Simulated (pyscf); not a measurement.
## Multi-bond step: F–Si(O–SiH₃)(O–SiH₃)–O–SiH₃ + HF + HF → F–Si(F)(O–SiH₃)–O–SiH₃ + HO–SiH₃ + HF

Gas phase, singlet surface, charge 0. Bonds broken: Si3–O7, H18–F19, H20–F21. Bonds formed: Si3–F19, O7–H20, H18–F21. Optimised with ωB97X-D3(BJ)/def2-SVP in PySCF.

Transition state (Å):

```xyz
21

Si    -2.9231     0.6242     1.6499
O     -1.5084     0.7886     0.7626
Si    -0.4979    -0.1893    -0.0803
F     -0.9384    -0.7265    -1.5364
O      0.6569     0.9555    -0.5163
Si     0.5629     2.6243    -0.4666
O      0.7342    -1.1352     0.6927
Si     2.3742    -0.5665     0.6690
H     -3.3147     1.9985     2.0607
H     -2.6728    -0.2007     2.8632
H     -3.9999     0.0202     0.8234
H      0.5499     3.1082     0.9426
H      1.7810     3.1448    -1.1462
H     -0.6531     3.1047    -1.1774
H      2.9122    -0.5148    -0.7061
H      2.5092     0.6946     1.4322
H      3.0473    -1.6610     1.4243
H     -1.0958    -2.4901     1.0591
F     -1.6548    -1.6568     0.5774
H      0.4280    -2.2049     1.1687
F     -0.1904    -3.0922     1.4975
```

One imaginary mode, 719i cm⁻¹; descent along it reached the two sides named, in the forms told below.

| bond | change | reactant side (Å) | saddle | product side |
|---|---|---|---|---|
| Si3–O7 | breaks | 1.672 | 1.735 | 1.801 |
| H18–F19 | breaks | 0.947 | 1.113 | 1.591 |
| H20–F21 | breaks | 0.960 | 1.130 | 1.628 |
| Si3–F19 | forms | 3.0 | 1.981 | 1.723 |
| O7–H20 | forms | 1.575 | 1.210 | 0.993 |
| H18–F21 | forms | 1.594 | 1.172 | 0.952 |

Electronic energies relative to the separated reactants (kcal/mol):

```
level                   barrier  reaction energy  reverse barrier
----------------------  -------  ---------------  ---------------
ωB97X-D3(BJ)/def2-TZVP     -0.4             -2.9              2.5
PBE/def2-TZVP              -3.4             -7.2              3.8
r²SCAN/def2-TZVP           -4.7             -6.4              1.7
B3LYP-D3(BJ)/def2-TZVP     -0.3             -4.8              4.5
PBE0-D3(BJ)/def2-TZVP      -2.5             -4.6              2.1
M06-2X/def2-TZVP           -2.4             -4.9              2.4
ωB97M-D3(BJ)/def2-TZVP     -0.1             -5.3              5.1
HF/def2-TZVP               28.1             -7.0             35.1
```

With ωB97M-D3(BJ)/def2-TZVP energies and thermal terms (ideal gas, 1 atm, RRHO with modes under 100 cm⁻¹ raised to 100, one conformer, symmetry numbers of 1, R ln 2 for chiral ones without a mode under 150 cm⁻¹), in kcal/mol:

| T (K) | ΔH‡ | ΔG‡ | ΔH | ΔG |
|---|---|---|---|---|
| 298 | -0.6 | 22.4 | -5.2 | -7.1 |
| 600 | -1.0 | 45.9 | -5.8 | -8.8 |
| 900 | -0.3 | 69.3 | -6.2 | -10.3 |
| 1200 | 1.0 | 92.3 | -6.5 | -11.6 |

On the reactant side the descent ends in a bound adduct (not fully relaxed), 15.5 kcal/mol under the separated species and 15.0 kcal/mol under the saddle at ωB97X-D3(BJ)/def2-TZVP. On the product side the descent ends in an adduct with a O–Si, O–Si contact, 5.5 kcal/mol under the separated species and 7.9 kcal/mol under the saddle at ωB97X-D3(BJ)/def2-TZVP. At all seven density functionals (at ωB97M-D3(BJ) by only 0.1 kcal/mol) the saddle lies under the separated reactants, which points to a path from their complex (located at ωB97X-D3(BJ) alone). What is counted as broken (O–Si) persists as a longer contact in the product adduct; parting that adduct is a step of its own. The separated product F–Si(F)(O–SiH₃)–O–SiH₃ is not a strict minimum: it kept two small imaginary modes (27i and 23i cm⁻¹), so its energy and thermal terms are approximate. One saddle was located; it need not be the lowest between these sides.
